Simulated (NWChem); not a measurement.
# BF2 (SMILES F[B]F) at UHF/cc-pVTZ (tol2e 1e-06)

Aim: the vertical ionisation energy of BF2 at UHF/cc-pVTZ (tol2e 1e-06), from 2 runs. 

The results are computed with NWChem 7.3.0.

## 1. The structure to begin with

BF2: 3 atoms, total charge 0, spin state doublet. SMILES: `F[B]F`. The shape is that of a PBE0-D4/def2-TZVP optimisation.

Bond lengths: F1–B2 1.306 Å, B2–F3 1.306 Å. Angles: F1–B2–F3 121.1°.

## 2. A single-point energy at UHF/cc-pVTZ (tol2e 1e-06)

job.nw

```
start job
memory stack 880 mb heap 220 mb global 1100 mb
charge 0

geometry units angstroms noautosym nocenter noautoz
F        0.513100      -1.044300       0.160000
B        0.279000       0.240500       0.181300
F       -0.802900       0.738900      -0.354600
end

basis spherical bse
* library cc-pVTZ
end

scf
nopen 1
uhf
thresh 1e-08
maxiter 80
tol2e 1e-06
noprint "final vectors analysis"
end

task scf energy
```

The run is started by

```bash
$ nwchem job.nw > job.out
```

Standard output:

```text
Northwest Computational Chemistry Package (NWChem) 7.3.0
             --------------------------------------------------------

           Job information
           ---------------

    nwchem branch   = 7.3.0
    use scalapack   = T
    input           = job.nw
    prefix          = job.
    data base       = ./job.db
    status          = startup
    nproc           =        1

           Memory information
           ------------------

    heap     =     28835840 doubles =      220.0 Mbytes
    stack    =    115343357 doubles =      880.0 Mbytes
    global   =    144179200 doubles =     1100.0 Mbytes (distinct from heap & stack)
    total    =    288358397 doubles =     2200.0 Mbytes
    verify   = yes
    hardfail = no

           Directory information
           ---------------------

  0 permanent = .
  0 scratch   = .

                                NWChem Input Module
                                -------------------

 Scaling coordinates for geometry "geometry" by  1.889725989
 (inverse scale =  0.529177249)

                             Geometry "geometry" -> ""
                             -------------------------

 Output coordinates in angstroms (scale by  1.889725989 to convert to a.u.)

  No.       Tag          Charge          X              Y              Z
 ---- ---------------- ---------- -------------- -------------- --------------
    1 F                    9.0000     0.51310000    -1.04430000     0.16000000
    2 B                    5.0000     0.27900000     0.24050000     0.18130000
    3 F                    9.0000    -0.80290000     0.73890000    -0.35460000

      Atomic Mass
      -----------

      F                 18.998400
      B                 11.009310

 Effective nuclear repulsion energy (a.u.)      55.3022883035

            Nuclear Dipole moment (a.u.)
            ----------------------------
        X                 Y               Z
 ---------------- ---------------- ----------------
    -2.2926155693    -2.9217053509    -1.5966294878

            XYZ format geometry
            -------------------
     3
 geometry
 F                     0.51310000    -1.04430000     0.16000000
 B                     0.27900000     0.24050000     0.18130000
 F                    -0.80290000     0.73890000    -0.35460000

 ==============================================================================
                                internuclear distances
 ------------------------------------------------------------------------------
       center one      |      center two      | atomic units |  angstroms
 ------------------------------------------------------------------------------
    2 B                |   1 F                |     2.46822  |     1.30613
    3 F                |   2 B                |     2.46832  |     1.30618
 ------------------------------------------------------------------------------
                         number of included internuclear distances:          2
 ==============================================================================

 ==============================================================================
                                 internuclear angles
 ------------------------------------------------------------------------------
        center 1       |       center 2       |       center 3       |  degrees
 ------------------------------------------------------------------------------
    1 F                |   2 B                |   3 F                |   121.14
 ------------------------------------------------------------------------------
                            number of included internuclear angles:          1
 ==============================================================================

 Summary of "ao basis" -> "" (spherical)
 ------------------------------------------------------------------------------
       Tag                 Description            Shells   Functions and Types
 ---------------- ------------------------------  ------  ---------------------
 *                          cc-pVTZ                   on all atoms

                      Basis "ao basis" -> "ao basis" (spherical)
                      -----
  [basis functions not shown]

 Summary of "ao basis" -> "ao basis" (spherical)
 ------------------------------------------------------------------------------
       Tag                 Description            Shells   Functions and Types
 ---------------- ------------------------------  ------  ---------------------
 F                          cc-pVTZ                 10       30   4s3p2d1f
 B                          cc-pVTZ                 10       30   4s3p2d1f

                                 NWChem SCF Module
                                 -----------------

  ao basis        = "ao basis"
  functions       =    90
  atoms           =     3
  alpha electrons =    12
  beta  electrons =    11
  charge          =   0.00
  wavefunction    = UHF
  input vectors   = atomic
  output vectors  = ./job.movecs
  use symmetry    = F
  symmetry adapt  = F

 Summary of "ao basis" -> "ao basis" (spherical)
 ------------------------------------------------------------------------------
       Tag                 Description            Shells   Functions and Types
 ---------------- ------------------------------  ------  ---------------------
 F                          cc-pVTZ                 10       30   4s3p2d1f
 B                          cc-pVTZ                 10       30   4s3p2d1f

 Forming initial guess at       0.1s

      Superposition of Atomic Density Guess
      -------------------------------------

 Sum of atomic energies:        -223.35831279

      Non-variational initial energy
      ------------------------------

 Total energy =    -223.892226
 1-e energy   =    -420.139904
 2-e energy   =     140.945389
 HOMO         =      -0.155898
 LUMO         =       0.080436

 Starting SCF solution at       0.5s

 ----------------------------------------------
         Quadratically convergent UHF

 Convergence threshold     :          1.000E-08
 Maximum no. of iterations :           80
 Integral*density screening:          1.000E-06
 ----------------------------------------------

              iter       energy          gnorm     gmax       time
             ----- ------------------- --------- --------- --------
                 1     -223.6360934271  7.30D-01  1.31D-01      1.4
                 2     -223.6959030999  2.45D-01  5.56D-02      3.5
                 3     -223.7073759647  1.23D-02  3.07D-03      7.4
                 4     -223.7074132756  7.55D-05  2.07D-05     13.9
                 5     -223.7074132768  1.85D-08  5.24D-09     24.9
                 6     -223.7074132768  5.77D-10  2.35D-10     28.6

       Final UHF  results
       ------------------

         Total SCF energy =   -223.707413276835
      One electron energy =   -421.309653333330
      Two electron energy =    142.299951752990
 Nuclear repulsion energy =     55.302288303504

                       Sz =      0.5000
                 Sz(Sz+1) =      0.7500
                      S^2 =      0.7522

        Time for solution =     28.1s

          Final alpha eigenvalues
          -----------------------

              1
    1  -26.3377
    2  -26.3376
    3   -7.7499
    4   -1.6712
    5   -1.6428
    6   -0.8438
    7   -0.7915
    8   -0.7540
    9   -0.7322
   10   -0.6766
   11   -0.6765
   12   -0.4135
   13    0.1027
   14    0.2047
   15    0.2086
   16    0.2629
   17    0.2986
   18    0.4906
   19    0.5210
   20    0.5614
   21    0.6672
   22    0.6700

          Final beta eigenvalues
          ----------------------

              1
    1  -26.3341
    2  -26.3340
    3   -7.7265
    4   -1.6598
    5   -1.6317
    6   -0.8307
    7   -0.7717
    8   -0.7299
    9   -0.7178
   10   -0.6795
   11   -0.6666
   12    0.0694
   13    0.1433
   14    0.2171
   15    0.2206
   16    0.3318
   17    0.3610
   18    0.5143
   19    0.5750
   20    0.5872
   21    0.6819
   22    0.6829

 center of mass
 --------------
 x =  -0.09386290 y =  -0.12163584 z =  -0.06559619

 moments of inertia (a.u.)
 ------------------
         123.927958000962          74.524262336446         -26.572583582126
          74.524262336446          75.575017317011          27.788986221380
         -26.572583582126          27.788986221380         176.804834385634

  Mulliken analysis of the total density
  --------------------------------------

    Atom       Charge   Shell Charges
 -----------   ------   -------------------------------------------------------
    1 F    9     9.23   1.95  0.26  1.07  0.58  1.55  2.50  1.30  0.00  0.01  0.00
    2 B    5     4.54   1.96  0.14  0.61  0.24  0.54  0.62  0.10  0.13  0.13  0.06
    3 F    9     9.23   1.95  0.26  1.07  0.58  1.55  2.50  1.30  0.00  0.01  0.00

  Mulliken analysis of the alpha density
  --------------------------------------

    Atom       Charge   Shell Charges
 -----------   ------   -------------------------------------------------------
    1 F    9     4.62   0.97  0.13  0.54  0.29  0.78  1.26  0.64  0.00  0.01  0.00
    2 B    5     2.75   0.98  0.09  0.41  0.24  0.34  0.44  0.07  0.07  0.07  0.03
    3 F    9     4.62   0.97  0.13  0.54  0.29  0.78  1.26  0.64  0.00  0.01  0.00

   Mulliken analysis of the beta density
   -------------------------------------

    Atom       Charge   Shell Charges
 -----------   ------   -------------------------------------------------------
    1 F    9     4.60   0.97  0.13  0.53  0.29  0.76  1.24  0.66  0.00  0.01  0.00
    2 B    5     1.79   0.98  0.05  0.20  0.00  0.20  0.18  0.03  0.06  0.06  0.03
    3 F    9     4.60   0.97  0.13  0.53  0.29  0.76  1.24  0.66  0.00  0.01  0.00

   Mulliken analysis of the spin density
   -------------------------------------

    Atom       Charge   Shell Charges
 -----------   ------   -------------------------------------------------------
    1 F    9     0.02  -0.00  0.00  0.00 -0.00  0.02  0.02 -0.02  0.00  0.00  0.00
    2 B    5     0.96   0.00  0.03  0.21  0.24  0.15  0.26  0.04  0.00  0.02 -0.00
    3 F    9     0.02  -0.00  0.00  0.00 -0.00  0.02  0.02 -0.02  0.00  0.00  0.00

       Multipole analysis of the density wrt the origin
       ------------------------------------------------

     L   x y z        total         alpha         beta         nuclear
     -   - - -        -----         -----         ----         -------
     0   0 0 0     -0.000000    -12.000000    -11.000000     23.000000

     1   1 0 0      0.152246      0.597475      1.847387     -2.292616
     1   0 1 0      0.141100      0.968952      2.093853     -2.921705
     1   0 0 1      0.100051      0.439552      1.257129     -1.596629

     2   2 0 0    -11.863238    -22.651411    -19.781870     30.570043
     2   1 1 0      0.756239     17.186735     18.659999    -35.090495
     2   1 0 1     -0.859572     -7.275190     -6.276489     12.692107
     2   0 2 0    -12.642004    -34.400829    -31.871499     53.630324
     2   0 1 1      0.123105      6.095377      7.040344    -13.012616
     2   0 0 2    -10.594612     -9.033995     -7.011558      5.450940

 Task  times  cpu:       28.6s     wall:       28.6s
 Total times  cpu:       28.6s     wall:       28.6s
```

Wall time 29 s (1 thread of Intel Xeon Platinum 8259CL at 2.50GHz (Skylake/Cascade Lake), shared host); peak memory 0.1 GiB.

## 3. The singlet cation, same level

geom.nw

```
start geom
title "BF2 energy"
memory total 2200 mb
charge 1

geometry units angstrom noautosym nocenter noautoz
   F      0.513100    -1.044300     0.160000
   B      0.279000     0.240500     0.181300
   F     -0.802900     0.738900    -0.354600
end

basis spherical bse
   F library cc-pVTZ
   B library cc-pVTZ
end

scf
   thresh 1e-08
   maxiter 80
   tol2e 1e-06
   noprint "final vectors analysis"
end

task scf energy
```

The run is started by

```bash
$ nwchem geom.nw > geom.out
```

Standard output:

```text
Northwest Computational Chemistry Package (NWChem) 7.3.0
             --------------------------------------------------------

           Job information
           ---------------

    nwchem branch   = 7.3.0
    use scalapack   = T
    input           = geom.nw
    prefix          = geom.
    data base       = ./geom.db
    status          = startup
    nproc           =        1

           Memory information
           ------------------

    heap     =     72089594 doubles =      550.0 Mbytes
    stack    =     72089599 doubles =      550.0 Mbytes
    global   =    144179200 doubles =     1100.0 Mbytes (distinct from heap & stack)
    total    =    288358393 doubles =     2200.0 Mbytes
    verify   = yes
    hardfail = no

           Directory information
           ---------------------

  0 permanent = .
  0 scratch   = .

                                NWChem Input Module
                                -------------------

                                    BF2 energy
                                    ----------

 Scaling coordinates for geometry "geometry" by  1.889725989
 (inverse scale =  0.529177249)

                             Geometry "geometry" -> ""
                             -------------------------

 Output coordinates in angstroms (scale by  1.889725989 to convert to a.u.)

  No.       Tag          Charge          X              Y              Z
 ---- ---------------- ---------- -------------- -------------- --------------
    1 F                    9.0000     0.51310000    -1.04430000     0.16000000
    2 B                    5.0000     0.27900000     0.24050000     0.18130000
    3 F                    9.0000    -0.80290000     0.73890000    -0.35460000

      Atomic Mass
      -----------

      F                 18.998400
      B                 11.009310

 Effective nuclear repulsion energy (a.u.)      55.3022883035

            Nuclear Dipole moment (a.u.)
            ----------------------------
        X                 Y               Z
 ---------------- ---------------- ----------------
    -2.2926155693    -2.9217053509    -1.5966294878

            XYZ format geometry
            -------------------
     3
 geometry
 F                     0.51310000    -1.04430000     0.16000000
 B                     0.27900000     0.24050000     0.18130000
 F                    -0.80290000     0.73890000    -0.35460000

 ==============================================================================
                                internuclear distances
 ------------------------------------------------------------------------------
       center one      |      center two      | atomic units |  angstroms
 ------------------------------------------------------------------------------
    2 B                |   1 F                |     2.46822  |     1.30613
    3 F                |   2 B                |     2.46832  |     1.30618
 ------------------------------------------------------------------------------
                         number of included internuclear distances:          2
 ==============================================================================

 ==============================================================================
                                 internuclear angles
 ------------------------------------------------------------------------------
        center 1       |       center 2       |       center 3       |  degrees
 ------------------------------------------------------------------------------
    1 F                |   2 B                |   3 F                |   121.14
 ------------------------------------------------------------------------------
                            number of included internuclear angles:          1
 ==============================================================================

                      Basis "ao basis" -> "" (spherical)
                      -----
  [basis functions not shown]

 Summary of "ao basis" -> "" (spherical)
 ------------------------------------------------------------------------------
       Tag                 Description            Shells   Functions and Types
 ---------------- ------------------------------  ------  ---------------------
 F                          cc-pVTZ                 10       30   4s3p2d1f
 B                          cc-pVTZ                 10       30   4s3p2d1f

                                 NWChem SCF Module
                                 -----------------

                                    BF2 energy

  ao basis        = "ao basis"
  functions       =    90
  atoms           =     3
  closed shells   =    11
  open shells     =     0
  charge          =   1.00
  wavefunction    = RHF
  input vectors   = atomic
  output vectors  = ./geom.movecs
  use symmetry    = F
  symmetry adapt  = F

 Summary of "ao basis" -> "ao basis" (spherical)
 ------------------------------------------------------------------------------
       Tag                 Description            Shells   Functions and Types
 ---------------- ------------------------------  ------  ---------------------
 F                          cc-pVTZ                 10       30   4s3p2d1f
 B                          cc-pVTZ                 10       30   4s3p2d1f

 Forming initial guess at       0.1s

      Superposition of Atomic Density Guess
      -------------------------------------

 Sum of atomic energies:        -223.35831279

 Renormalizing density from      23.00 to     22

      Non-variational initial energy
      ------------------------------

 Total energy =    -217.614957
 1-e energy   =    -401.872951
 2-e energy   =     128.955706
 HOMO         =      -1.158385
 LUMO         =      -0.516326

 Starting SCF solution at       0.5s

 ----------------------------------------------
         Quadratically convergent ROHF

 Convergence threshold     :          1.000E-08
 Maximum no. of iterations :           80
 Final Fock-matrix accuracy:          1.000E-06
 ----------------------------------------------

              iter       energy          gnorm     gmax       time
             ----- ------------------- --------- --------- --------
                 1     -223.0350259457  2.87D+00  7.54D-01      1.8
                 2     -223.3067946002  5.93D-01  1.58D-01      2.9
                 3     -223.3229495912  2.24D-01  4.98D-02      4.2
                 4     -223.3249183478  1.47D-02  4.78D-03      7.0
                 5     -223.3249464351  1.43D-04  7.64D-05     12.0
                 6     -223.3249464377  1.65D-08  4.76D-09     20.2
                 7     -223.3249464377  2.80D-10  6.29D-11     23.7

       Final RHF  results
       ------------------

         Total SCF energy =   -223.324946437715
      One-electron energy =   -413.582008564399
      Two-electron energy =    134.954773823179
 Nuclear repulsion energy =     55.302288303504

        Time for solution =     23.2s

             Final eigenvalues
             -----------------

              1
    1  -26.6801
    2  -26.6801
    3   -8.2004
    4   -1.9894
    5   -1.9614
    6   -1.1535
    7   -1.0963
    8   -1.0520
    9   -1.0449
   10   -0.9935
   11   -0.9845
   12   -0.3499
   13   -0.1860
   14   -0.0281
   15   -0.0225
   16    0.0124
   17    0.0318
   18    0.2045
   19    0.2259
   20    0.2718
   21    0.3615

 center of mass
 --------------
 x =  -0.09386290 y =  -0.12163584 z =  -0.06559619

 moments of inertia (a.u.)
 ------------------
         123.927958000962          74.524262336446         -26.572583582126
          74.524262336446          75.575017317011          27.788986221380
         -26.572583582126          27.788986221380         176.804834385634

  Mulliken analysis of the total density
  --------------------------------------

    Atom       Charge   Shell Charges
 -----------   ------   -------------------------------------------------------
    1 F    9     9.02   1.95  0.27  1.09  0.57  1.52  2.48  1.13  0.00  0.02  0.00
    2 B    5     3.96   1.96  0.15  0.51  0.00  0.49  0.52  0.02  0.13  0.11  0.07
    3 F    9     9.02   1.95  0.27  1.09  0.57  1.52  2.48  1.13  0.00  0.02  0.00

       Multipole analysis of the density wrt the origin
       ------------------------------------------------

     L   x y z        total         open         nuclear
     -   - - -        -----         ----         -------
     0   0 0 0      1.000000      0.000000     23.000000

     1   1 0 0      0.977754      0.000000     -2.292616
     1   0 1 0      0.872320      0.000000     -2.921705
     1   0 0 1      0.638696      0.000000     -1.596629

     2   2 0 0     -8.279420      0.000000     30.570043
     2   1 1 0      1.342694      0.000000    -35.090495
     2   1 0 1      0.314733      0.000000     12.692107
     2   0 2 0     -8.855317      0.000000     53.630324
     2   0 1 1      0.703725      0.000000    -13.012616
     2   0 0 2     -8.312281      0.000000      5.450940

 Task  times  cpu:       23.7s     wall:       23.7s
 Total times  cpu:       23.8s     wall:       23.8s
```

Run time: 25 s. Hardware: 1 thread of Intel Xeon Platinum 8259CL at 2.50GHz (Skylake/Cascade Lake), shared host; peak memory 0.1 GiB.

## 4. Summary of results

At UHF/cc-pVTZ (tol2e 1e-06):

```
                                          quantity          value
                         doublet BF2: total energy  -223.70741 Eh
                        doublet BF2: dipole moment         0.59 D
                                 doublet BF2: ⟨S²⟩          0.752
                      singlet cation: total energy  -223.32495 Eh
vertical ionisation energy (to the singlet cation)      10.407 eV
```

The vertical ionisation energy comes to 10.41 eV (1004 kJ/mol). Mulliken charges (singlet cation) run from -0.02 on F1 to +1.04 on B2; they depend strongly on the basis.
